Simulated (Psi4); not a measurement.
# AlH2OF (SMILES [OH][AlH][F]): TPSS/def2-TZVP

What is the vertical singlet–triplet gap of AlH2OF at TPSS/def2-TZVP? 

Program for the calculation: Psi4 1.11.

## (1) The molecule

AlH2OF: 5 atoms, total charge 0, spin state singlet. SMILES: `[OH][AlH][F]`. The shape comes from GFN2-xTB, which is rough for such elements, and wasn't checked as a minimum. This is one conformer, not always the lowest.

Bond lengths: O1–Al2 1.635 Å, Al2–F3 1.650 Å, O1–H4 0.946 Å, Al2–H5 1.492 Å. Angles: O1–Al2–F3 123.4°, O1–Al2–H5 119.8°, F3–Al2–H5 116.9°, Al2–O1–H4 177.6°.

## (2) The energy at TPSS/def2-TZVP

Input file calc.py:

```python
import psi4

psi4.set_memory('1600 MB')
psi4.set_num_threads(1)
psi4.core.set_output_file('run.log', False)

molecule = psi4.geometry("""
0 1
O     -1.021720     0.325810    -0.327270
Al     0.472970    -0.139110     0.144100
F      0.778780    -1.566900     0.912060
H     -1.871140     0.628670    -0.614330
H      1.641100     0.751530    -0.114560
units angstrom
symmetry c1
no_reorient
no_com
""")

psi4.set_options({
    'basis': 'def2-TZVP',
    'reference': 'rks',
    'puream': True,
    'e_convergence': 1e-09,
    'd_convergence': 1e-08,
    'scf_type': 'pk',
    'dft_radial_points': 99,
    'dft_spherical_points': 590,
})

energy_value, wavefunction = psi4.energy("TPSS", molecule=molecule, return_wfn=True)
print(f'TPSS energy: {energy_value:.10f} Eh')
for k, v in sorted(psi4.core.scalar_variables().items()):
    print(f'{k:45s} {v:18.10f}')
```

Started as:

```bash
python calc.py
```

run.log:

```text
[...]
  Running in c1 symmetry.
[...]
  Nuclear repulsion =  100.879089140493420
[...]
  Multiplicity = 1
[...]
  Nalpha       = 16
  Nbeta        = 16
[...]
    Number of basis functions: 111
[...]
   @RKS iter   1:  -418.57916901291287   -3.06374e-01   9.40318e-03 ADIIS/DIIS
[...]
   @RKS iter  11:  -418.93842738528406   -2.09184e-11   7.62722e-09 DIIS
[...]
    Orbital Energies [Eh]
    ---------------------
    Doubly Occupied:
       1A    -55.618698     2A    -24.367260     3A    -18.877998
       4A     -3.987314     5A     -2.561628     6A     -2.554175
       7A     -2.552368     8A     -1.062143     9A     -0.921261
      10A     -0.505007    11A     -0.394980    12A     -0.351896
      13A     -0.349252    14A     -0.314135    15A     -0.298176
      16A     -0.283537
[...]
  @RKS Final Energy:  -418.93842738528406
   => Energetics <=
    Nuclear Repulsion Energy =            100.8790891404934200
    One-Electron Energy =                -783.2648256245153107
    Two-Electron Energy =                 302.0950301407856387
    DFT Exchange-Correlation Energy =     -38.6477210420478059
    Empirical Dispersion Energy =           0.0000000000000000
    VV10 Nonlocal Energy =                  0.0000000000000000
    Total Energy =                       -418.9384273852840579
[...]
 Multipole Moments:
 ------------------------------------------------------------------------------------
     Multipole            Electronic (a.u.)      Nuclear  (a.u.)        Total (a.u.)
 ------------------------------------------------------------------------------------
 L = 1.  Multiply by 2.5417464519 to convert [e a0] to [Debye]
 Dipole X            :         -9.5701090            8.9834367           -0.5866722
 Dipole Y            :         23.0724731          -22.5328109            0.5396623
 Dipole Z            :        -13.0949517           12.7269086           -0.3680431
 Magnitude           :                                                    0.8779951
[...]
```

Standard output:

```text
TPSS energy: -418.9384273853 Eh
CURRENT ENERGY                                   -418.9384273853
CURRENT REFERENCE ENERGY                         -418.9384273853
DD SOLVATION ENERGY                                 0.0000000000
DFT FUNCTIONAL TOTAL ENERGY                      -418.9384273853
DFT TOTAL ENERGY                                 -418.9384273853
DFT VV10 ENERGY                                     0.0000000000
DFT XC ENERGY                                     -38.6477210420
GRID ELECTRONS ALPHA                               16.0000001021
GRID ELECTRONS BETA                                16.0000001021
GRID ELECTRONS TOTAL                               32.0000002042
NUCLEAR REPULSION ENERGY                          100.8790891405
ONE-ELECTRON ENERGY                              -783.2648256245
PCM POLARIZATION ENERGY                             0.0000000000
PE ENERGY                                           0.0000000000
SCF ITERATION ENERGY                             -418.9384273853
SCF ITERATIONS                                     11.0000000000
SCF TOTAL ENERGY                                 -418.9384273853
TWO-ELECTRON ENERGY                               302.0950301408
XC GRID RADIAL POINTS                              99.0000000000
XC GRID SPHERICAL POINTS                          590.0000000000
XC GRID TOTAL POINTS                           281024.0000000000
```

Run time: 21 s. Hardware: 1 thread of Intel Xeon 6975P-C (Granite Rapids), shared host; peak memory 0.63 GiB.

## (3) The triplet, same level

Input file alfh2o.in:

```
memory 1.6 GB

molecule m {
  0 3
  O
  Al 1 1.634759
  F 2 1.649808 1 123.35483
  H 1 0.946384 3 153.94979 2 -179.96454
  H 2 1.491534 1 119.75182 3 -179.81121
  symmetry c1
}

set basis def2-TZVP
set reference uks
set puream true
set e_convergence 1e-09
set d_convergence 1e-08
set scf_type pk
set dft_radial_points 99
set dft_spherical_points 590
set maxiter 200

E, wfn = energy('tpss', return_wfn=True)
oeprop(wfn, 'MULLIKEN_CHARGES', 'WIBERG_LOWDIN_INDICES', 'DIPOLE')
```

Started as:

```bash
psi4 -i alfh2o.in -o alfh2o.out -n 1
```

alfh2o.out:

```text
[...]
  Running in c1 symmetry.
[...]
  Nuclear repulsion =  100.879098286272679
[...]
  Multiplicity = 3
[...]
  Nalpha       = 17
  Nbeta        = 15
[...]
    Number of basis functions: 111
[...]
   @UKS iter   1:  -418.25576215997495    1.70326e-02   9.72538e-03 DIIS/ADIIS
[...]
   @UKS iter  30:  -418.69657087822179   -5.04770e-11   7.58901e-09 DIIS
[...]
   @S^2 Observed:                2.004763608E+00
[...]
    Orbital Energies [Eh]
    ---------------------
    Alpha Occupied:
       1A    -55.634096     2A    -24.384037     3A    -18.953752
       4A     -4.005303     5A     -2.575535     6A     -2.574662
       7A     -2.572573     8A     -1.077608     9A     -0.992044
      10A     -0.561533    11A     -0.446770    12A     -0.402087
      13A     -0.371640    14A     -0.363641    15A     -0.353254
      16A     -0.349414    17A     -0.080133
    Alpha Virtual:
      18A     -0.068539    19A     -0.001348    20A      0.033560
      21A      0.070568    22A      0.109057    23A      0.134737
      24A      0.175392    25A      0.178810    26A      0.192981
[...]
  @UKS Final Energy:  -418.69657087822179
   => Energetics <=
    Nuclear Repulsion Energy =            100.8790982862726793
    One-Electron Energy =                -782.0989659894974011
    Two-Electron Energy =                 301.0692633215817295
    DFT Exchange-Correlation Energy =     -38.5459664965787709
    Empirical Dispersion Energy =           0.0000000000000000
    VV10 Nonlocal Energy =                  0.0000000000000000
    Total Energy =                       -418.6965708782217916
[...]
 Multipole Moments:
 ------------------------------------------------------------------------------------
     Multipole            Electronic (a.u.)      Nuclear  (a.u.)        Total (a.u.)
 ------------------------------------------------------------------------------------
 L = 1.  Multiply by 2.5417464519 to convert [e a0] to [Debye]
 Dipole X            :         -0.0134271           -0.0042405           -0.0176676
 Dipole Y            :         -2.0282085            2.5547872            0.5265787
 Dipole Z            :          1.3848150           -2.5871369           -1.2023219
 Magnitude           :                                                    1.3126977
[...]
  Mulliken Charges: (a.u.)
   Center  Symbol    Alpha    Beta     Spin     Total
       1     O     4.35874  3.98718  0.37156 -0.34592
       2    AL     6.99655  5.90477  1.09178  0.09867
       3     F     4.68706  4.59109  0.09597 -0.27815
       4     H     0.32720  0.33336 -0.00616  0.33944
       5     H     0.63045  0.18360  0.44685  0.18595
   Total alpha = 17.00000, Total beta = 15.00000, Total charge =  0.00000
  Wiberg Bond Indices using Orthogonal Lowdin Orbitals:
  Total Bond Index:
[...]
```

Run time: 73 s. Hardware: 1 thread of Intel Xeon 6975P-C (Granite Rapids), shared host; peak memory 0.63 GiB.

## (4) Outcome

Level: TPSS/def2-TZVP.

| quantity | value |
| --- | --- |
| singlet: total energy | -418.93843 Eh |
| singlet: dipole moment | 2.23 D |
| singlet: HOMO energy | -7.72 eV |
| singlet: LUMO energy | -0.78 eV |
| singlet: HOMO–LUMO gap | 6.93 eV |
| triplet: total energy | -418.69657 Eh |
| triplet: dipole moment | 3.34 D |
| triplet: HOMO energy (highest over α and β) | -2.18 eV |
| triplet: ⟨S²⟩ | 2.005 |
| vertical energy of the triplet above the singlet | 6.581 eV |

What this shows: At this shape the triplet lies 6.58 eV (152 kcal/mol) above the singlet. Mulliken charges (triplet) run from -0.35 on O1 to +0.34 on H4.
